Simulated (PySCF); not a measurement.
Problem. What does the CAM-B3LYP/6-31G* structure of `Cc1ccco1` look like in three dimensions?

Solution. 
Z-matrix in Å and degrees, rows numbered from 1:
```
C 
C   1  1.4863
C   2  1.3573  1  133.73
C   3  1.4334  2  106.61  1  -179.76
C   4  1.3529  3  105.90  2    -0.01
O   5  1.3588  4  110.45  3    -0.00
H   1  1.0951  2  111.37  3  -121.32
H   1  1.0952  2  111.40  3   118.60
H   1  1.0920  2  109.87  3    -1.35
H   3  1.0805  2  126.10  1     0.27
H   4  1.0802  3  127.44  2  -179.98
H   5  1.0787  4  133.77  3   179.96
```

The C–C distances run from 1.353 Å (C4–C5, aromatic) to 1.486 Å (C1–C2, drawn single), a spread of 0.133 Å. The 6 heavy atoms lie in one plane (0.001 Å rms). The 5-membered ring C2–C3–C4–C5–O6 has internal angles of 105.9° to 110.4°; it is planar, 0.00 Å rms from its mean plane, widest ring torsion 0°.

The calculation used CAM-B3LYP/6-31G* geometry optimisation, gas phase in PySCF 2.14.0.

Point group: Cs (tolerance 0.08 Å). Stationary, but not proved a minimum.

Timing: the CAM-B3LYP/6-31G* geometry optimisation behind this (12 atoms in its input) needed 22 s on one thread of Arm Neoverse V1, with a peak memory of 0.45 GiB. The host was shared with other jobs, which can slow a run.
